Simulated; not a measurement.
A run for the program: R-B97M-V/def2-TZVPPD on NH3 (SMILES N) with ghost functions. Files ending in .json are basis or fitting sets from the Basis Set Exchange.

Input:
```yaml
crystal:
  periodic: [false, false, false]
  atoms:
    - {symbol: N, position_ang: [-0.55828529, -0.35339303, 2.63477106]}
    - {symbol: H, position_ang: [-1.26796975, 0.29335435, 2.96136072]}
    - {symbol: H, position_ang: [0.07593080, -0.54127538, 3.40358370]}
    - {symbol: H, position_ang: [-1.01519725, -1.22291573, 2.38227348]}
basis:
  gaussian:
    orbitals: def2-TZVPPD.json
    ghost_atoms:
      - {symbol: In, position_ang: [0.64107878, 0.57157907, 0.73561557]}
      - {symbol: H, position_ang: [1.70574326, -0.78813054, 0.51286828]}
      - {symbol: H, position_ang: [-0.75054096, 0.73073186, -0.29877319]}
      - {symbol: H, position_ang: [1.23789058, 1.98049207, 1.56670695]}
hamiltonian:
  xc: {name: B97M-V}
scf: {lower_state_search: off}
```

The log:

```
WARN dft: RAYON_NUM_THREADS=1 ignored (pool sized by the plan → 1); use --threads N
Functional definition: B97M-V
these checks for a lower state are left out or cut short: stability, starts, cluster_reference, orbital_swaps, neighbouring_geometries, increment
integrals: 0.09 GiB planned
843 factors; their error is unknown
mean field: 0.79 GiB planned
mean field evaluation 1: about -1533.1939 eV, gradient 5.7e1 eV
mean field evaluation 2: about -1518.9509 eV, gradient 9.0e1 eV
mean field evaluation 4: about -1539.4368 eV, gradient 9.2e-1 eV
mean field evaluation 8: about -1539.4320 eV, gradient 2.7e-1 eV
mean field evaluation 16: about -1539.4320 eV, gradient 9.3e-6 eV
mean field -1539.43204825 eV, -56.5730843088 hartree, gradient 9.3e-6 eV, S^2 0.000000; 0 other end points of the search recorded, 0 dependent functions left out
reference -1539.43210450 eV, -56.5730863758 hartree; 5, 5 occupied and 190, 190 virtual orbitals, 843 factors
Total energy: -1539.43210450 eV, -56.5730863758 hartree
Checks for a lower state left out: stability, starts, cluster_reference, orbital_swaps, neighbouring_geometries, increment
```

The calculation finished and met its thresholds.

Cost: roughly 6 core-seconds.
